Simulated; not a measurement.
Predict the output of the script below (unnamed code's Python interface).

`run_torsion.py`
```python
"""Energy of H6P2Si as one group turns about a bond."""

import dft
from ase import Atoms

BASIS_SET = "6-31G*"
XC = "b3lyp"
DISPERSION = "d3bj"
FORCE_TOL = 0.02


def main() -> None:
    atoms = Atoms(["P", "Si", "P", "H", "H", "H", "H", "H", "H"], positions=[
        (-1.8028, 0.3593, -0.7267),
        (0.0075, -0.6611, 0.0265),
        (1.7921, 0.3999, -0.7319),
        (-2.7383, -0.2871, 0.1133),
        (-1.7011, 1.5232, 0.0692),
        (0.0089, -0.5987, 1.5075),
        (0.0228, -2.0716, -0.4277),
        (2.7444, -0.2251, 0.1054),
        (1.6664, 1.5612, 0.0644),
    ])

    # start the scan from a relaxed geometry
    first = dft.Crystal.molecule_from_ase(atoms).calculation()
    first = first.basis(gaussian=BASIS_SET)
    first = first.functional(XC, dispersion=DISPERSION)
    first = first.relax(force_tolerance=FORCE_TOL, max_steps=80)
    atoms.positions = first.run(threads=1).report["positions_ang"]

    start = atoms.get_dihedral(0, 1, 2, 7)
    energies = {}
    for turn in range(0, 360, 30):
        turned = atoms.copy()
        turned.set_dihedral(0, 1, 2, 7, start + turn, indices=[2, 7, 8])
        calculation = (
            dft.Crystal.molecule_from_ase(turned).calculation()
            .basis(gaussian=BASIS_SET)
            .functional(XC, dispersion=DISPERSION)
        )
        energies[round((start + turn) % 360)] = calculation.run(threads=1).report["free_energy_ev"]
    floor = min(energies.values())
    print("dihedral P0-Si1-P2-H7 (deg)   E - E(min) (kcal/mol)")
    for angle, e in sorted(energies.items()):
        print(f"{angle:8d} {23.060548 * (e - floor):14.3f}  " + "#" * int(30 * (e - floor) / max(max(energies.values()) - floor, 1e-9)))


if __name__ == "__main__":
    main()
```

```console
$ python run_torsion.py
dihedral P0-Si1-P2-H7 (deg)   E - E(min) (kcal/mol)
      18          0.742  ###############
      48          0.000
      78          0.526  ##########
     108          1.185  ########################
     138          0.640  #############
     168          0.078  #
     198          0.688  ##############
     228          1.457  #############################
     258          1.094  ######################
     288          0.552  ###########
     318          1.025  #####################
     348          1.463  ##############################
```

The scan is rigid and the energies are electronic, in a modest basis. With rigid groups the curve can differ much from the relaxed path, the start wasn't checked as a minimum of this torsion, and equivalent turns needn't return to the same energy. b3lyp holds the VWN-RPA fit, as in Gaussian; the form of ORCA and Turbomole is b3lyp5. Timing: 80 s on 1 thread of Arm Neoverse N1, on a shared host, peak memory 0.21 GiB.
